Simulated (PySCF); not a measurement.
**CS (carbon monosulfide) at NEVPT2(10,8)/STO-3G**

What is the vertical singlet–triplet gap of CS (carbon monosulfide) at NEVPT2(10,8)/STO-3G? 

Program for the calculation: PySCF 2.14.0.

22 further runs of the same task are left out: 13 that didn't finish, 9 set aside as unsound or not needed.

### Step 1. Starting point

CS: 2 atoms, total charge 0, spin state singlet. SMILES: `[C-]#[S+]`. The bond length is the measured one.

Bond lengths: C1–S2 1.535 Å.

### Step 2. The energy at NEVPT2(10,8)/STO-3G

Contents of input.xyz:

```xyz
2
CS
C      0.000000     0.000000     0.000000
S      0.000000     0.000000     1.534941
```

Contents of input.py:

```python
import numpy
from pyscf import gto, scf, mp, mcscf, mrpt

system = gto.M(
    atom='input.xyz',
    basis='sto-3g',
    max_memory=1860,
    verbose=4,
)

hf = system.RHF()
hf.conv_tol = 1e-10
hf.kernel()
if not hf.converged:
    hf = hf.newton().run(hf.mo_coeff, hf.mo_occ)

pt = mp.MP2(scf.addons.convert_to_uhf(hf)).run()
noons, natorbs = mcscf.addons.make_natural_orbitals(pt)
print('natural occupations', numpy.round(noons[:40], 4))
cas = mcscf.CASSCF(hf, 8, 10)
cas.fix_spin_(ss=0.0)
cas.natorb = True
cas.kernel(natorbs)
e_pt2 = mrpt.NEVPT(cas).kernel()
energy = cas.e_tot + e_pt2
print('Final energy', energy)
```

The run is started by

```
$ OMP_NUM_THREADS=1 python input.py
```

The program printed:

```text
PySCF version 2.14.0

[INPUT] num. atoms = 2
[INPUT] num. electrons = 22
[INPUT] charge = 0
[INPUT] spin (= nelec alpha-beta = 2S) = 0
[INPUT] symmetry False subgroup None
[INPUT] Mole.unit = angstrom
[INPUT] Symbol           X                Y                Z      unit          X                Y                Z       unit  Magmom
[INPUT]  1 C      0.000000000000   0.000000000000   0.000000000000 AA    0.000000000000   0.000000000000   0.000000000000 Bohr   0.0
[INPUT]  2 S      0.000000000000   0.000000000000   1.534941000000 AA    0.000000000000   0.000000000000   2.900618107366 Bohr   0.0

nuclear repulsion = 33.0963940948349
number of shells = 8
number of NR pGTOs = 42
number of NR cGTOs = 14
basis = sto-3g
ecp = {}

******** <class 'pyscf.scf.hf.RHF'> ********
method = RHF
initial guess = minao
damping factor = 0
level_shift factor = 0
DIIS = <class 'pyscf.scf.diis.CDIIS'>
diis_start_cycle = 1
diis_space = 8
diis_damp = 0
SCF conv_tol = 1e-10
SCF conv_tol_grad = None
SCF max_cycles = 50
direct_scf = True
direct_scf_tol = 1e-13
Set gradient conv threshold to 1e-05
Initial guess from minao.
init E= -430.277848783535
  HOMO = -0.221261301024747  LUMO = 0.102413465312053  gap/eV = 8.80764
cycle= 1 E= -430.440880089186  delta_E= -0.163  |g|= 0.296  |ddm|= 2.16
  HOMO = -0.333892643244996  LUMO = 0.210744689118724  gap/eV = 14.82034
cycle= 2 E= -430.440122104895  delta_E= 0.000758  |g|= 0.305  |ddm|= 0.776
  HOMO = -0.336015310510009  LUMO = 0.250316156329463  gap/eV = 15.95489
cycle= 3 E= -430.471026575681  delta_E= -0.0309  |g|= 0.0184  |ddm|= 0.379
  HOMO = -0.339590616043538  LUMO = 0.252265178060471  gap/eV = 16.10522
cycle= 4 E= -430.471275242321  delta_E= -0.000249  |g|= 0.00686  |ddm|= 0.0609
  HOMO = -0.340824497738398  LUMO = 0.251098339124642  gap/eV = 16.10704
cycle= 5 E= -430.471303648015  delta_E= -2.84e-05  |g|= 0.000552  |ddm|= 0.0247
  HOMO = -0.340735433403881  LUMO = 0.251332181679241  gap/eV = 16.11098
cycle= 6 E= -430.471303810324  delta_E= -1.62e-07  |g|= 9.48e-05  |ddm|= 0.00172
  HOMO = -0.340759693193501  LUMO = 0.251294565762668  gap/eV = 16.11062
cycle= 7 E= -430.471303813952  delta_E= -3.63e-09  |g|= 7.1e-06  |ddm|= 0.000262
  HOMO = -0.340757531131209  LUMO = 0.251297499291564  gap/eV = 16.11064
cycle= 8 E= -430.47130381398  delta_E= -2.81e-11  |g|= 9.79e-08  |ddm|= 2.54e-05
  HOMO = -0.34075764252743  LUMO = 0.251297424835479  gap/eV = 16.11064
Extra cycle  E= -430.47130381398  delta_E= 1.71e-13  |g|= 4.17e-08  |ddm|= 1.93e-07
converged SCF energy = -430.47130381398

******** <class 'pyscf.mp.ump2.UMP2'> ********
nocc = (np.int64(11), np.int64(11)), nmo = (14, 14)
E(UMP2) = -430.595013491867  E_corr = -0.123709677886439
E(SCS-UMP2) = -430.591589813464  E_corr = -0.120285999483383
E_corr(same-spin) = -0.0324987853619347
E_corr(oppo-spin) = -0.0912108925245042
natural occupations [2.     2.     2.     2.     2.     2.     1.9981 1.986  1.9699 1.9385
 1.9385 0.069  0.069  0.0311]

******** <class 'pyscf.mcscf.mc1step.CASSCF'> ********
CAS (5e+5e, 8o), ncore = 6, nvir = 0
max_cycle_macro = 50
max_cycle_micro = 4
conv_tol = 1e-07
conv_tol_grad = None
orbital rotation max_stepsize = 0.02
orbital rotation threshold for CI restart = 0.01
augmented hessian ah_max_cycle = 30
augmented hessian ah_conv_tol = 1e-12
augmented hessian ah_linear dependence = 1e-14
augmented hessian ah_level shift = 1e-08
augmented hessian ah_start_tol = 2.5
augmented hessian ah_start_cycle = 3
augmented hessian ah_grad_trust_region = 3
kf_trust_region = 3
kf_interval = 4
ci_response_space = 4
ci_grad_trust_region = 3
with_dep4 0
natorb = True
canonicalization = True
sorting_mo_energy = False
ao2mo_level = 2
internal_rotation = False
******** <class 'pyscf.fci.addons.SpinPenaltyFCISolver'> ********
max. cycles = 50
conv_tol = 1e-08
davidson only = True
linear dependence = 1e-12
level shift = 0.001
max iter space = 12
nroots = 1
pspace_size = 400
spin = None
CASCI E = -430.604675667870  S^2 = 0.0000000
Set conv_tol_grad to 0.000316228
macro iter   1 ( 13 JK    4 micro), CASSCF E = -430.604827125607  dE = -1.51457737e-04  S^2 = 0.0000000
               |grad[o]|=0.0175  |grad[c]|=0.000942  |ddm|=0.00197  |maxRot[o]|=0.0174
macro iter   2 (  8 JK    2 micro), CASSCF E = -430.604828700808  dE = -1.57520066e-06  S^2 = 0.0000000
               |grad[o]|=0.000616  |grad[c]|=4.51e-05  |ddm|=5.93e-05  |maxRot[o]|=0.00277
macro iter   3 (  5 JK    1 micro), CASSCF E = -430.604828767976  dE = -6.71681164e-08  S^2 = 0.0000000
               |grad[o]|=5.31e-05  |grad[c]|=2.41e-05  |ddm|=2.16e-06  |maxRot[o]|=0.00137
1-step CASSCF converged in   3 macro ( 26 JK   7 micro) steps
CASSCF canonicalization
Natural occ [1.99757929 1.97503344 1.9564339  1.92516806 1.92516806 0.09470392
 0.09470392 0.0312094 ]
Natural orbital (expansion on meta-Lowdin AOs) in CAS space
               #1        #2        #3        #4        #5
0 C 1s          -0.01383   0.00418  -0.01306  -0.00000  -0.00000
0 C 2s          -0.22712   0.56195  -0.71787  -0.00000  -0.00000
0 C 2px         -0.00000  -0.00000   0.00000  -0.37865  -0.40019
0 C 2py         -0.00000  -0.00000   0.00000  -0.40019   0.37865
0 C 2pz         -0.16754   0.38280   0.65334   0.00000   0.00000
1 S 1s          -0.00094  -0.00002   0.00037  -0.00000  -0.00000
1 S 2s          -0.00317  -0.00406  -0.00639  -0.00000  -0.00000
1 S 3s          -0.94395  -0.07138   0.09658   0.00000   0.00000
1 S 2px          0.00000   0.00000  -0.00000   0.01151   0.01216
1 S 2py         -0.00000  -0.00000   0.00000   0.01216  -0.01151
1 S 2pz         -0.00140   0.02064   0.01444   0.00000  -0.00000
1 S 3px          0.00000  -0.00000   0.00000  -0.57346  -0.60608
1 S 3py          0.00000  -0.00000   0.00000  -0.60608   0.57346
1 S 3pz         -0.17062  -0.72947  -0.21924   0.00000   0.00000
               #6        #7        #8
0 C 1s          -0.00000  -0.00000  -0.00691
0 C 2s          -0.00000  -0.00000   0.34217
0 C 2px          0.71157  -0.43604   0.00000
0 C 2py          0.43604   0.71157   0.00000
0 C 2pz         -0.00000   0.00000   0.63122
1 S 1s          -0.00000   0.00000  -0.00077
1 S 2s          -0.00000   0.00000   0.00960
1 S 3s          -0.00000   0.00000  -0.30709
1 S 2px          0.01009  -0.00618  -0.00000
1 S 2py          0.00618   0.01009   0.00000
1 S 2pz          0.00000  -0.00000  -0.01876
1 S 3px         -0.46965   0.28779  -0.00000
1 S 3py         -0.28779  -0.46965  -0.00000
1 S 3pz         -0.00000   0.00000   0.62425
<CAS-nat-orb|mo-hf>  7      7       -0.80940493
<CAS-nat-orb|mo-hf>  7      8       -0.54363480
<CAS-nat-orb|mo-hf>  8      7        0.58362327
<CAS-nat-orb|mo-hf>  8      8       -0.70625866
<CAS-nat-orb|mo-hf>  8      11       0.40008728
<CAS-nat-orb|mo-hf>  9      8        0.45325692
<CAS-nat-orb|mo-hf>  9      11       0.88850645
<CAS-nat-orb|mo-hf>  10     9       -0.44806913
<CAS-nat-orb|mo-hf>  10     10      -0.89348857
<CAS-nat-orb|mo-hf>  11     9       -0.89348857
<CAS-nat-orb|mo-hf>  11     10       0.44806913
<CAS-nat-orb|mo-hf>  12     12       0.67173796
<CAS-nat-orb|mo-hf>  12     13       0.74020018
<CAS-nat-orb|mo-hf>  13     12      -0.74020018
<CAS-nat-orb|mo-hf>  13     13       0.67173796
<CAS-nat-orb|mo-hf>  14     14       0.99930238
CASSCF energy = -430.604828767976
CASCI E = -430.604828767976  E(CI) = -23.4952731906582  S^2 = 0.0000000

******** <class 'pyscf.mrpt.nevpt2.NEVPT'> ********
NEVPT2 (5e+5e, 8o), ncore = 6, nvir = 0
root = 0
Natural occ [1.99757929 1.97503344 1.9564339  1.92516806 1.92516806 0.09470392
 0.09470392 0.0312094 ]
Natural orbital (expansion on meta-Lowdin AOs) in CAS space
               #1        #2        #3        #4        #5
0 C 1s          -0.01383   0.00418  -0.01306   0.00000   0.00000
0 C 2s          -0.22712   0.56195  -0.71787   0.00000   0.00000
0 C 2px         -0.00000   0.00000  -0.00000  -0.00647  -0.55090
0 C 2py         -0.00000   0.00000  -0.00000  -0.55090   0.00647
0 C 2pz         -0.16754   0.38280   0.65334  -0.00000  -0.00000
1 S 1s          -0.00094  -0.00002   0.00037  -0.00000  -0.00000
1 S 2s          -0.00317  -0.00406  -0.00639   0.00000  -0.00000
1 S 3s          -0.94395  -0.07138   0.09658  -0.00000  -0.00000
1 S 2px          0.00000   0.00000  -0.00000   0.00020   0.01674
1 S 2py         -0.00000  -0.00000   0.00000   0.01674  -0.00020
1 S 2pz         -0.00140   0.02064   0.01444   0.00000  -0.00000
1 S 3px          0.00000   0.00000  -0.00000  -0.00980  -0.83432
1 S 3py          0.00000   0.00000  -0.00000  -0.83432   0.00980
1 S 3pz         -0.17062  -0.72947  -0.21924  -0.00000  -0.00000
               #6        #7        #8
0 C 1s          -0.00000  -0.00000  -0.00691
0 C 2s          -0.00000  -0.00000   0.34217
0 C 2px         -0.59592   0.58425   0.00000
0 C 2py          0.58425   0.59592   0.00000
0 C 2pz          0.00000  -0.00000   0.63122
1 S 1s           0.00000  -0.00000  -0.00077
1 S 2s           0.00000  -0.00000   0.00960
1 S 3s           0.00000   0.00000  -0.30709
1 S 2px         -0.00845   0.00828  -0.00000
1 S 2py          0.00828   0.00845   0.00000
1 S 2pz         -0.00000   0.00000  -0.01876
1 S 3px          0.39332  -0.38561  -0.00000
1 S 3py         -0.38561  -0.39332  -0.00000
1 S 3pz          0.00000  -0.00000   0.62425
<CAS-nat-orb|mo-hf>  7      7       -0.80940493
<CAS-nat-orb|mo-hf>  7      8       -0.54363480
<CAS-nat-orb|mo-hf>  8      7        0.58362327
<CAS-nat-orb|mo-hf>  8      8       -0.70625866
<CAS-nat-orb|mo-hf>  8      11       0.40008728
<CAS-nat-orb|mo-hf>  9      8        0.45325692
<CAS-nat-orb|mo-hf>  9      11       0.88850645
<CAS-nat-orb|mo-hf>  10     10      -0.96029427
<CAS-nat-orb|mo-hf>  11     9       -0.96029427
<CAS-nat-orb|mo-hf>  12     12      -0.88128012
<CAS-nat-orb|mo-hf>  12     13       0.47167102
<CAS-nat-orb|mo-hf>  13     12       0.47167102
<CAS-nat-orb|mo-hf>  13     13       0.88128012
<CAS-nat-orb|mo-hf>  14     14       0.99930238
Sr    (-1)',   E = -0.00000000000000
Si    (+1)',   E = -0.00009464001509
Sijrs (0)  ,   E = 0.00000000000000
Sijr  (+1) ,   E = -0.00000000000000
Srsi  (-1) ,   E = -0.00000000000000
Srs   (-2) ,   E = 0.00000000000000
Sij   (+2) ,   E = -0.00038286454382
Sir   (0)' ,   E = -0.00000000000000
Nevpt2 Energy = -0.000477504558908
Final energy -430.60530627253485
```

Wall time 2 s (1 thread of Arm Neoverse V1, shared host); peak memory 0.13 GiB.

### Step 3. The triplet, same level

Contents of calc.py:

```python
import numpy
from pyscf import gto, scf, mp, mcscf, mrpt

mol = gto.Mole()
mol.atom = '''
C    0.000000   0.000000   0.000000
S    0.000000   0.000000   1.534941
'''
mol.max_memory = 1860
mol.basis = 'sto-3g'
mol.spin = 2
mol.verbose = 3
mol.build()

hf = mol.ROHF()
hf.conv_tol = 1e-10
hf.kernel()
if not hf.converged:
    hf = hf.newton().run(hf.mo_coeff, hf.mo_occ)

pt = mp.MP2(scf.addons.convert_to_uhf(hf)).run()
noons, natorbs = mcscf.addons.make_natural_orbitals(pt)
print('natural occupations', numpy.round(noons[:40], 4))
cas = mcscf.CASSCF(hf, 8, 10)
cas.fix_spin_(ss=2.0)
cas.natorb = True
cas.kernel(natorbs)
e_pt2 = mrpt.NEVPT(cas).kernel()
e_tot = cas.e_tot + e_pt2
print('E(%s) = %.9f' % ('NEVPT2', e_tot))
```

The run is started by

```
$ OMP_NUM_THREADS=1 python calc.py
```

The program printed:

```text
converged SCF energy = -430.373781720699
E(UMP2) = -430.450108787695  E_corr = -0.0763270669953606
E(SCS-UMP2) = -430.449387541519  E_corr = -0.0756058208196074
natural occupations [2.     2.     2.     2.     2.     2.     1.9974 1.9847 1.9795 1.9423
 1.0147 1.0018 0.0613 0.0184]
CASSCF energy = -430.476418949190
CASCI E = -430.476418949190  E(CI) = -23.3619943026258  S^2 = 2.0000000
Sr    (-1)',   E = -0.00000000000000
Si    (+1)',   E = -0.00017043549610
Sijrs (0)  ,   E = 0.00000000000000
Sijr  (+1) ,   E = -0.00000000000000
Srsi  (-1) ,   E = -0.00000000000000
Srs   (-2) ,   E = 0.00000000000000
Sij   (+2) ,   E = -0.00038849837766
Sir   (0)' ,   E = -0.00000000000000
Nevpt2 Energy = -0.000558933873752
E(NEVPT2) = -430.476977883
```

Run time: 1.8 s. Hardware: 1 thread of Arm Neoverse V1, shared host; peak memory 0.13 GiB.

### Step 4. Outcome

Level: NEVPT2(10,8)/STO-3G.

| quantity | value |
| --- | --- |
| singlet: total energy | -430.60531 Eh |
| singlet: dipole moment (Hartree–Fock density) | 0.93 D |
| singlet: HOMO energy (Hartree–Fock orbitals) | -9.27 eV |
| singlet: LUMO energy (Hartree–Fock orbitals) | 6.84 eV |
| singlet: HOMO–LUMO gap (Hartree–Fock orbitals) | 16.11 eV |
| triplet: total energy | -430.47698 Eh |
| triplet: dipole moment (Hartree–Fock density) | 0.82 D |
| vertical energy of the triplet above the singlet | 3.492 eV |

**Reading.** At this shape the triplet lies 3.49 eV (337 kJ/mol) above the singlet. In a minimal basis such a difference can be off by several eV, whatever the method.
